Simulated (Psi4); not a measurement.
**CCSD/cc-pVDZ (sweep point 1) run of C2H3O+ (SMILES CC#[O+])**

Aim: the vertical electron affinity of C2H3O+ at CCSD/cc-pVDZ (sweep point 1), from 2 runs. Input form: a Python script.

The calculation is run with Psi4 1.11.

## 1. Starting point

C2H3O+ has 6 atoms, charge +1, and is taken as a singlet. SMILES: `CC#[O+]`. The shape is that of a PBE0-D4/def2-TZVP optimisation.

Bond lengths: C1–C2 1.418 Å, C2–O3 1.111 Å, C1–H4 1.098 Å, C1–H5 1.098 Å, C1–H6 1.098 Å. Angles: C1–C2–O3 180.0°, C2–C1–H4 108.3°, C2–C1–H5 108.3°, C2–C1–H6 108.3°, H4–C1–H5 110.6°, H4–C1–H6 110.6°, H5–C1–H6 110.6°.

## 2. A single-point energy at CCSD/cc-pVDZ (sweep point 1)

Input file run.py:

```python
import psi4

psi4.set_memory('1600 MB')
psi4.set_num_threads(1)
psi4.set_output_file('run.log', False)

m = psi4.geometry("""
1 1
C     -0.60773592     0.58279154    -0.36396125
C      1.16728383    -1.11985170     0.69919867
O      2.55850020    -2.45286451     1.53200097
H     -0.13927282     0.84489655    -2.36820478
H     -2.50218636    -0.23810549    -0.15779213
H     -0.47639996     2.38332259     0.65856955
units au
symmetry c1
""")

psi4.set_options({
    'basis': 'cc-pVDZ',
    'reference': 'rhf',
    'puream': True,
    'scf_type': 'pk',
    'num_frozen_docc': 3,
})

result = psi4.energy("ccsd", molecule=m)
print(f'ccsd energy: {result:.10f} Eh')
for k, v in sorted(psi4.core.scalar_variables().items()):
    print(f'{k:45s} {v:18.10f}')
```

Command:

```bash
$ python run.py
```

run.log, shortened:

```text
[...]
  Running in c1 symmetry.
[...]
  Nuclear repulsion =   64.708135197237624
[...]
  Multiplicity = 1
[...]
  Nalpha       = 11
  Nbeta        = 11
[...]
    Number of basis functions: 57
[...]
   @RHF iter   1:  -151.98796736739959   -2.97146e-01   7.03288e-03 DIIS/ADIIS
[...]
   @RHF iter  11:  -152.07472685025519   -2.41585e-12   3.18858e-09 DIIS
[...]
    Orbital Energies [Eh]
    ---------------------
    Doubly Occupied:
       1A    -20.977874     2A    -11.719897     3A    -11.548638
       4A     -1.830181     5A     -1.352809     6A     -1.070729
       7A     -0.960655     8A     -0.955283     9A     -0.955277
      10A     -0.844400    11A     -0.844381
[...]
  @RHF Final Energy:  -152.07472685025519
   => Energetics <=
    Nuclear Repulsion Energy =             64.7081351972376240
    One-Electron Energy =                -327.4454775169767231
    Two-Electron Energy =                 110.6626154694839386
    Total Energy =                       -152.0747268502551890
[...]
 Multipole Moments:
 ------------------------------------------------------------------------------------
     Multipole            Electronic (a.u.)      Nuclear  (a.u.)        Total (a.u.)
 ------------------------------------------------------------------------------------
 L = 1.  Multiply by 2.5417464519 to convert [e a0] to [Debye]
 Dipole X            :          2.1730369           -3.0822134           -0.9091765
 Dipole Y            :         -2.0843008            2.9556645            0.8713637
 Dipole Z            :          1.3015525           -1.8458973           -0.5443449
 Magnitude           :                                                    1.3719286
[...]
      * MP2 total energy                      = -152.509468214742128
[...]
      * CCSD total energy                     = -152.527388328926776
```

On the terminal:

```text
ccsd energy: -152.5273883289 Eh
CC D1 DIAGNOSTIC                                    0.0429296683
CC D2 DIAGNOSTIC                                    0.1566931607
CC NEW D1 DIAGNOSTIC                                0.0429296683
CC T1 DIAGNOSTIC                                    0.0162675700
CCSD CORRELATION ENERGY                            -0.4526614787
CCSD DOUBLES ENERGY                                -0.4526614787
CCSD ITERATIONS                                    13.0000000000
CCSD OPPOSITE-SPIN CORRELATION ENERGY              -0.3566603212
CCSD SAME-SPIN CORRELATION ENERGY                  -0.0960011575
CCSD SINGLES ENERGY                                 0.0000000000
CCSD TOTAL ENERGY                                -152.5273883289
CURRENT CORRELATION ENERGY                         -0.4526614787
CURRENT ENERGY                                   -152.5273883289
CURRENT REFERENCE ENERGY                         -152.0747268503
DD SOLVATION ENERGY                                 0.0000000000
HF KINETIC ENERGY                                 151.8569308499
HF POTENTIAL ENERGY                              -303.9316577001
HF TOTAL ENERGY                                  -152.0747268503
HF VIRIAL RATIO                                     2.0014342184
MP2 CORRELATION ENERGY                             -0.4347413645
MP2 DOUBLES ENERGY                                 -0.4347413645
MP2 OPPOSITE-SPIN CORRELATION ENERGY               -0.3245040176
MP2 SAME-SPIN CORRELATION ENERGY                   -0.1102373469
MP2 SINGLES ENERGY                                 -0.0000000000
MP2 TOTAL ENERGY                                 -152.5094682147
NUCLEAR REPULSION ENERGY                           64.7081351972
ONE-ELECTRON ENERGY                              -327.4454775170
PCM POLARIZATION ENERGY                             0.0000000000
PE ENERGY                                           0.0000000000
SCF ITERATION ENERGY                             -152.0747268503
SCF ITERATIONS                                     11.0000000000
SCF TOTAL ENERGY                                 -152.0747268503
TWO-ELECTRON ENERGY                               110.6626154695
```

It took 4.2 s on 1 thread of Intel Xeon 6975P-C (Granite Rapids), shared host; peak memory 0.27 GiB.

## 3. Doublet neutral C2H3O at the same level

Input file calc.py:

```python
import psi4

psi4.set_memory(1600000000)
psi4.set_num_threads(1)
psi4.set_output_file('psi4.out', False)

mol = psi4.geometry("""
0 2
C     -0.60773592     0.58279154    -0.36396125
C      1.16728383    -1.11985170     0.69919867
O      2.55850020    -2.45286451     1.53200097
H     -0.13927282     0.84489655    -2.36820478
H     -2.50218636    -0.23810549    -0.15779213
H     -0.47639996     2.38332259     0.65856955
units bohr
symmetry c1
""")

psi4.set_options({
    'basis': 'cc-pVDZ',
    'reference': 'uhf',
    'puream': True,
    'scf_type': 'pk',
    'num_frozen_docc': 3,
    'maxiter': 150,
})

e_tot, wfn = psi4.energy("ccsd", return_wfn=True)
print(f'ccsd energy: {e_tot:.10f} Eh')
for k, v in sorted(psi4.core.scalar_variables().items()):
    print(f'{k:45s} {v:18.10f}')
```

Command:

```bash
$ python calc.py
```

psi4.out, shortened:

```text
[...]
  Running in c1 symmetry.
[...]
  Nuclear repulsion =   64.708135197237624
[...]
  Multiplicity = 2
[...]
  Nalpha       = 12
  Nbeta        = 11
[...]
    Number of basis functions: 57
[...]
   @UHF iter   1:  -152.17069751029860   -4.79876e-01   6.55716e-03 DIIS/ADIIS
[...]
   @UHF iter  70:  -152.25147450073558   -2.35900e-12   3.70498e-09 DIIS
[...]
   @S^2 Observed:                7.648725462E-01
[...]
    Orbital Energies [Eh]
    ---------------------
    Alpha Occupied:
       1A    -20.583657     2A    -11.289839     3A    -11.282739
       4A     -1.469450     5A     -1.055636     6A     -0.756898
       7A     -0.695886     8A     -0.657906     9A     -0.636828
      10A     -0.593020    11A     -0.545327    12A     -0.224265
    Alpha Virtual:
      13A      0.167772    14A      0.175429    15A      0.248122
      16A      0.259892    17A      0.342629    18A      0.405350
      19A      0.627147    20A      0.646180    21A      0.679834
      22A      0.689295    23A      0.712033    24A      0.825541
      25A      0.827482    26A      0.867886    27A      0.965612
[...]
  @UHF Final Energy:  -152.25147450073558
   => Energetics <=
    Nuclear Repulsion Energy =             64.7081351972376240
    One-Electron Energy =                -334.8733368748510202
    Two-Electron Energy =                 117.9137271768777850
    Total Energy =                       -152.2514745007355828
  UHF NO Occupations:
  HONO-2 :   10  A 1.9977139
  HONO-1 :   11  A 1.9969262
[...]
 Multipole Moments:
 ------------------------------------------------------------------------------------
     Multipole            Electronic (a.u.)      Nuclear  (a.u.)        Total (a.u.)
 ------------------------------------------------------------------------------------
 L = 1.  Multiply by 2.5417464519 to convert [e a0] to [Debye]
 Dipole X            :          2.3162992           -3.0822134           -0.7659142
 Dipole Y            :         -2.2809416            2.9556645            0.6747229
 Dipole Z            :          1.3622498           -1.8458973           -0.4836475
 Magnitude           :                                                    1.1295090
[...]
      * MP2 total energy                      = -152.675440112454083
[...]
      * CCSD total energy                     = -152.702669068154933
```

Standard output:

```text
ccsd energy: -152.7026690682 Eh
CC D1 DIAGNOSTIC                                    0.0000000000
CC D2 DIAGNOSTIC                                    0.0000000000
CC NEW D1 DIAGNOSTIC                                0.0000000000
CC T1 DIAGNOSTIC                                    0.0223658210
CCSD CORRELATION ENERGY                            -0.4511945674
CCSD DOUBLES ENERGY                                -0.4511945674
CCSD ITERATIONS                                    27.0000000000
CCSD OPPOSITE-SPIN CORRELATION ENERGY              -0.3530334814
CCSD SAME-SPIN CORRELATION ENERGY                  -0.0981610860
CCSD SINGLES ENERGY                                 0.0000000000
CCSD TOTAL ENERGY                                -152.7026690682
CURRENT CORRELATION ENERGY                         -0.4511945674
CURRENT ENERGY                                   -152.7026690682
CURRENT REFERENCE ENERGY                         -152.2514745007
DD SOLVATION ENERGY                                 0.0000000000
HF KINETIC ENERGY                                 152.6321657200
HF POTENTIAL ENERGY                              -304.8836402207
HF TOTAL ENERGY                                  -152.2514745007
HF VIRIAL RATIO                                     1.9975058257
MP2 CORRELATION ENERGY                             -0.4239656117
MP2 DOUBLES ENERGY                                 -0.4239656117
MP2 OPPOSITE-SPIN CORRELATION ENERGY               -0.3158517523
MP2 SAME-SPIN CORRELATION ENERGY                   -0.1081138594
MP2 SINGLES ENERGY                                 -0.0000000000
MP2 TOTAL ENERGY                                 -152.6754401125
NUCLEAR REPULSION ENERGY                           64.7081351972
ONE-ELECTRON ENERGY                              -334.8733368749
PCM POLARIZATION ENERGY                             0.0000000000
PE ENERGY                                           0.0000000000
SCF ITERATION ENERGY                             -152.2514745007
SCF ITERATIONS                                     70.0000000000
SCF TOTAL ENERGY                                 -152.2514745007
TWO-ELECTRON ENERGY                               117.9137271769
```

Run time: 12 s. Hardware: 1 thread of Intel Xeon 6975P-C (Granite Rapids), shared host; peak memory 0.27 GiB.

## 4. Summary of results

At CCSD/cc-pVDZ (sweep point 1), 3 core orbitals frozen:

```
                                                                         quantity          value
                                                     singlet C2H3O+: total energy  -152.52739 Eh
                              singlet C2H3O+: HOMO energy (Hartree–Fock orbitals)      -22.98 eV
                              singlet C2H3O+: LUMO energy (Hartree–Fock orbitals)       -3.60 eV
                            singlet C2H3O+: HOMO–LUMO gap (Hartree–Fock orbitals)       19.38 eV
                      singlet C2H3O+: correlation energy (3 core orbitals frozen)     -452.7 mEh
                                                    singlet C2H3O+: T1 diagnostic          0.016
                                              doublet neutral C2H3O: total energy  -152.70267 Eh
doublet neutral C2H3O: HOMO energy (Hartree–Fock orbitals) (highest over α and β)       -6.10 eV
 doublet neutral C2H3O: LUMO energy (Hartree–Fock orbitals) (lowest over α and β)        4.57 eV
               doublet neutral C2H3O: correlation energy (3 core orbitals frozen)     -451.2 mEh
                         doublet neutral C2H3O: ⟨S²⟩ of the reference determinant          0.765
                                             doublet neutral C2H3O: T1 diagnostic          0.022
                              vertical electron affinity (to the doublet neutral)       4.770 eV
```

**Reading.** At fixed nuclei the extra electron is bound by 4.77 eV (460 kJ/mol).
